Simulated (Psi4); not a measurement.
**C4H8O (ethyl vinyl ether) at SVWN5/cc-pVDZ**

What is the vertical singlet–triplet gap of C4H8O (ethyl vinyl ether) at SVWN5/cc-pVDZ? 

Program for the calculation: Psi4 1.11.

2 further runs of the same task are left out: 2 set aside as unsound or not needed.

## (1) Starting point

The species is C4H8O (13 atoms), meant as a singlet with charge 0. SMILES: `C=COCC`. Geometry: relaxed at PBE0-D4/def2-TZVP. This is one conformer, not always the lowest.

Bond lengths: C1–C2 1.330 Å, C2–O3 1.343 Å, O3–C4 1.415 Å, C4–C5 1.506 Å, C1–H6 1.081 Å, C1–H7 1.081 Å, C2–H8 1.085 Å, C4–H9 1.098 Å, C4–H10 1.097 Å, C5–H11 1.091 Å, C5–H12 1.092 Å, C5–H13 1.092 Å. Some angles: C1–C2–O3 128.2°, C2–O3–C4 116.8°, O3–C4–C5 108.2°, C1–C2–H8 121.6°, O3–C2–H8 110.2°, C2–C1–H6 118.6°, C2–C1–H7 123.6°, O3–C4–H9 109.3°, O3–C4–H10 109.3°, C5–C4–H9 111.2°.

## (2) The energy at SVWN5/cc-pVDZ

Input file run.py:

```python
import psi4

psi4.set_memory('1600 MB')
psi4.set_num_threads(1)
psi4.core.set_output_file('psi4.out', False)

mol = psi4.geometry("""
C     -1.483900    -0.016700     1.648800
C     -0.811000    -1.000500     1.057900
O      0.079700    -0.912700     0.056400
C      0.349000     0.382600    -0.445700
C      1.365300     0.257100    -1.549500
H     -2.168100    -0.264800     2.447900
H     -1.385600     1.024600     1.375300
H     -0.934800    -2.035500     1.359300
H     -0.583600     0.829500    -0.813200
H      0.723000     1.016100     0.368600
H      2.290500    -0.184700    -1.175100
H      0.984800    -0.372200    -2.356100
H      1.595100     1.242500    -1.959900
symmetry c1
no_reorient
no_com
""")

psi4.set_options({
    'basis': 'cc-pVDZ',
    'puream': True,
    'e_convergence': 1e-09,
    'd_convergence': 1e-08,
    'scf_type': 'pk',
    'dft_radial_points': 99,
    'dft_spherical_points': 590,
})

result, w = psi4.energy('scf', dft_functional={"name": "SVWN5", "x_functionals": {"LDA_X": {}}, "c_functionals": {"LDA_C_VWN": {}}}, return_wfn=True)
psi4.oeprop(w, 'MULLIKEN_CHARGES', 'WIBERG_LOWDIN_INDICES', 'MAYER_INDICES', title='SCF')
print(f'scf energy: {result:.10f} Eh')
```

Command:

```bash
python run.py
```

psi4.out, shortened:

```text
[...]
  Running in c1 symmetry.
[...]
  Nuclear repulsion =  177.646947595350582
[...]
  Multiplicity = 1
[...]
  Nalpha       = 20
  Nbeta        = 20
[...]
    Number of basis functions: 110
[...]
   @RKS iter   1:  -229.81327674611248    1.11955e-01   9.40877e-03 DIIS/ADIIS
[...]
   @RKS iter  13:  -230.40963587953425   -1.08002e-12   2.07978e-09 DIIS
[...]
    Orbital Energies [Eh]
    ---------------------
    Doubly Occupied:
       1A    -18.641236     2A     -9.830356     3A     -9.825305
       4A     -9.776507     5A     -9.758077     6A     -0.979481
       7A     -0.710647     8A     -0.657661     9A     -0.584045
      10A     -0.506035    11A     -0.456736    12A     -0.435484
      13A     -0.419622    14A     -0.355478    15A     -0.346292
      16A     -0.345494    17A     -0.323877    18A     -0.287318
      19A     -0.287208    20A     -0.197818
[...]
  @RKS Final Energy:  -230.40963587953425
   => Energetics <=
    Nuclear Repulsion Energy =            177.6469475953505821
    One-Electron Energy =                -665.3251681111847802
    Two-Electron Energy =                 288.4699877653341105
    DFT Exchange-Correlation Energy =     -31.2014031290341620
    Empirical Dispersion Energy =           0.0000000000000000
    VV10 Nonlocal Energy =                  0.0000000000000000
    Total Energy =                       -230.4096358795342496
[...]
 Multipole Moments:
 ------------------------------------------------------------------------------------
     Multipole            Electronic (a.u.)      Nuclear  (a.u.)        Total (a.u.)
 ------------------------------------------------------------------------------------
 L = 1.  Multiply by 2.5417464519 to convert [e a0] to [Debye]
 Dipole X            :          4.5372908           -4.3930463            0.1442445
 Dipole Y            :         15.9941911          -15.7057028            0.2884883
 Dipole Z            :         -7.7009592            7.4965435           -0.2044157
 Magnitude           :                                                    0.3818609
[...]
  Mulliken Charges: (a.u.)
   Center  Symbol    Alpha    Beta     Spin     Total
       1     C     3.07655  3.07655  0.00000 -0.15310
       2     C     2.98787  2.98787  0.00000  0.02426
       3     O     4.08049  4.08049  0.00000 -0.16099
       4     C     3.01995  3.01995  0.00000 -0.03989
       5     C     3.06946  3.06946  0.00000 -0.13892
       6     H     0.47578  0.47578  0.00000  0.04844
       7     H     0.47947  0.47947  0.00000  0.04107
       8     H     0.48201  0.48201  0.00000  0.03598
       9     H     0.46843  0.46843  0.00000  0.06315
      10     H     0.46843  0.46843  0.00000  0.06313
      11     H     0.46201  0.46201  0.00000  0.07598
[...]
```

The script printed:

```text
scf energy: -230.4096358795 Eh
```

Wall time 31 s (1 thread of Intel Xeon Platinum 8488C (Sapphire Rapids), shared host); peak memory 0.59 GiB.

## (3) The triplet: energy and forces at USVWN5/cc-pVDZ

Input file c4h8o.in:

```
memory 1600 mb

molecule molecule1 {
  0 3
  C     -1.483900    -0.016700     1.648800
  C     -0.811000    -1.000500     1.057900
  O      0.079700    -0.912700     0.056400
  C      0.349000     0.382600    -0.445700
  C      1.365300     0.257100    -1.549500
  H     -2.168100    -0.264800     2.447900
  H     -1.385600     1.024600     1.375300
  H     -0.934800    -2.035500     1.359300
  H     -0.583600     0.829500    -0.813200
  H      0.723000     1.016100     0.368600
  H      2.290500    -0.184700    -1.175100
  H      0.984800    -0.372200    -2.356100
  H      1.595100     1.242500    -1.959900
  symmetry c1
  no_reorient
  no_com
}

set basis cc-pVDZ
set reference uks
set puream true
set e_convergence 1e-09
set d_convergence 1e-08
set scf_type pk
set dft_radial_points 99
set dft_spherical_points 590
set maxiter 100

e, wfn = gradient('scf', dft_functional={"name": "SVWN5", "x_functionals": {"LDA_X": {}}, "c_functionals": {"LDA_C_VWN": {}}}, return_wfn=True)
oeprop(wfn, 'QUADRUPOLE', 'MAYER_INDICES', 'LOWDIN_CHARGES', title='SCF')
print_variables()
```

Command:

```bash
psi4 -i c4h8o.in -o c4h8o.out -n 1
```

c4h8o.out, shortened:

```text
[...]
  Running in c1 symmetry.
[...]
  Nuclear repulsion =  177.646947595350582
[...]
  Multiplicity = 3
[...]
  Nalpha       = 21
  Nbeta        = 19
[...]
    Number of basis functions: 110
[...]
   @UKS iter   1:  -229.58312613520565    3.42106e-01   9.69980e-03 ADIIS/DIIS
[...]
   @UKS iter  14:  -230.23208959037777   -8.52651e-12   7.48437e-09 DIIS
[...]
   @S^2 Observed:                2.003226997E+00
[...]
  @UKS Final Energy:  -230.23208959037777
   => Energetics <=
    Nuclear Repulsion Energy =            177.6469475953505821
    One-Electron Energy =                -665.0218312729539321
    Two-Electron Energy =                 288.3781448088539037
    DFT Exchange-Correlation Energy =     -31.2353507216283219
    Empirical Dispersion Energy =           0.0000000000000000
    VV10 Nonlocal Energy =                  0.0000000000000000
    Total Energy =                       -230.2320895903777682
[...]
  -Total Gradient:
     Atom            X                  Y                   Z
    ------   -----------------  -----------------  -----------------
       1        0.074476492338    -0.121481287005    -0.063414515988
       2       -0.072221759894     0.139021216596     0.058207612576
       3       -0.008371424591    -0.013292524164     0.011323674379
       4       -0.008997426570     0.012524897682     0.008048726952
       5        0.010042403194    -0.002149339490    -0.010768608881
       6        0.008621719494    -0.000134194004    -0.009575098288
       7        0.000698035421    -0.013735795582     0.001411875003
       8       -0.000553981366     0.010624919764    -0.001061388476
       9        0.009696045877    -0.005608521984     0.005019409704
      10       -0.004935077165    -0.007720425385    -0.008228297326
      11       -0.010159128718     0.005212006379    -0.004390432485
      12        0.004400495922     0.007285894456     0.008763192420
[...]
```

Run time: 59 s. Hardware: 1 thread of Intel Xeon Platinum 8488C (Sapphire Rapids), shared host; peak memory 0.61 GiB.

## (4) Results

Level: SVWN5/cc-pVDZ.

| quantity | value |
| --- | --- |
| singlet: total energy | -230.40964 Eh |
| singlet: dipole moment | 0.97 D |
| singlet: HOMO energy | -5.38 eV |
| singlet: LUMO energy | 0.05 eV |
| singlet: HOMO–LUMO gap | 5.43 eV |
| triplet: total energy | -230.23209 Eh |
| triplet: dipole moment | 1.64 D |
| triplet: HOMO energy (highest over α and β) | -0.57 eV |
| triplet: ⟨S²⟩ | 2.003 |
| triplet: largest force on an atom | 8.594 eV/Å |
| vertical energy of the triplet above the singlet | 4.831 eV |

**Reading.** At this shape the triplet lies 4.83 eV (111 kcal/mol) above the singlet.
